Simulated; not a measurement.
# AlH₄NS (SMILES [NH2][AlH][SH]): energies and forces away from the minimum

The task here is to estimate one member of a computed series from the others.

Method: single points with forces in def2-TZVPP; program: unnamed code, Gaussian basis.

Levels: PBE-D4, r2SCAN-D4, PBE0-D4, wB97M-V, Hartree-Fock, MP2, CCSD, CCSD(T). Each coordinate is moved by a Gaussian draw of the width named (0.7 of it for atoms other than hydrogen): 0.06, 0.09, 0.04, 0.06 Å.

Cores are frozen in the correlated methods.

6 further runs of the same task are left out: 6 set aside as unsound or not needed.

## Where the work starts

SMILES `[NH2][AlH][SH]`, 7 atoms, charge 0, spin multiplicity 1.

Atoms are counted from 1 here; the program's logs count them from 0.

Bond lengths: N1–Al2 1.866 Å, N1–H4 0.981 Å, N1–H5 1.093 Å, Al2–S3 2.243 Å, Al2–H6 1.610 Å, S3–H7 1.398 Å. Angles: Al2–N1–H4 107.8°, Al2–N1–H5 107.3°, H4–N1–H5 107.6°, N1–Al2–S3 117.9°, N1–Al2–H6 121.4°, S3–Al2–H6 120.7°, Al2–S3–H7 93.8°.

Geometry (Å):

```mol
AlH4NS
  3D, bonds by distance, orders not assigned

  7  6  0  0  0  0  0  0  0  0999 V2000
   -1.1284    0.2217   -0.9120 N   0  0
    0.3742    0.4803    0.1643 Al  0  0
    2.1067   -0.9196   -0.0995 S   0  0
   -1.4993   -0.6625   -0.7033 H   0  0
   -1.8703    0.9692   -0.6199 H   0  0
    0.4313    1.6617    1.2571 H   0  0
    1.6471   -1.8188    0.8676 H   0  0
  1  2  8  0
  1  4  8  0
  1  5  8  0
  2  3  8  0
  2  6  8  0
  3  7  8  0
M  END
```

Set-up of the first run:

File pre/in.yaml:

```yaml
crystal:
  periodic: [false, false, false]
  atoms:
    - {symbol: N, position_ang: [-1.128400, 0.221700, -0.912000]}
    - {symbol: Al, position_ang: [0.374200, 0.480300, 0.164300]}
    - {symbol: S, position_ang: [2.106700, -0.919600, -0.099500]}
    - {symbol: H, position_ang: [-1.499300, -0.662500, -0.703300]}
    - {symbol: H, position_ang: [-1.870300, 0.969200, -0.619900]}
    - {symbol: H, position_ang: [0.431300, 1.661700, 1.257100]}
    - {symbol: H, position_ang: [1.647100, -1.818800, 0.867600]}
basis:
  gaussian: {orbitals: def2-SVP}
hamiltonian: {xc: pbe, dispersion: d4}
relax: {f_tol: 0.03, max_steps: 250}
```

The command line of these runs was not kept.

Among the steps run: A first relaxation in a small basis; Finding the minimum; Reference energies at the minimum; Structure 1, width 0.06 Å; Structure 2, width 0.09 Å; Structure 3, width 0.04 Å; Structure 4, width 0.06 Å.

One table of the session follows, with a row left open; its other results are not shown here.

```
   method  RMS force component (eV/Å)  angle to CCSD(T) forces (°)  dipole (D)
   PBE-D4                           ?                            ?           ?
r2SCAN-D4                       0.847                          2.7        1.86
  PBE0-D4                       0.873                          2.9        1.86
  wB97M-V                       0.858                          2.6        1.89
  CCSD(T)                       0.845                    reference        1.87
```

**Question.** Estimate the row for PBE-D4.

**Answer.** RMS force component (eV/Å): 0.723; angle to CCSD(T) forces (°): 6.4; dipole (D): 1.80. In the column «RMS force component (eV/Å)» it is the lowest.

Time and hardware: 58 timed runs behind this (inputs of 7 atoms) needed 2 s to 2.3 min of wall time each (median 4.4 s), on 2 threads (processor not recorded). Among them: PBE-D4/def2-TZVPP (11 runs), 2 to 2.5 s each; PBE0-D4/def2-TZVPP (11 runs), 2.5 to 3.3 s each; r2SCAN-D4/def2-TZVPP (11 runs), 4 to 4.7 s each; wB97M-V/def2-TZVPP (11 runs), 8.5 to 10 s each; PBE0-D4/def2-TZVP relaxation, 14 s; CCSD(T)/def2-TZVPP (11 runs), 25 s to 2.3 min each. Each time covers all that its run computed. The program was a development build.
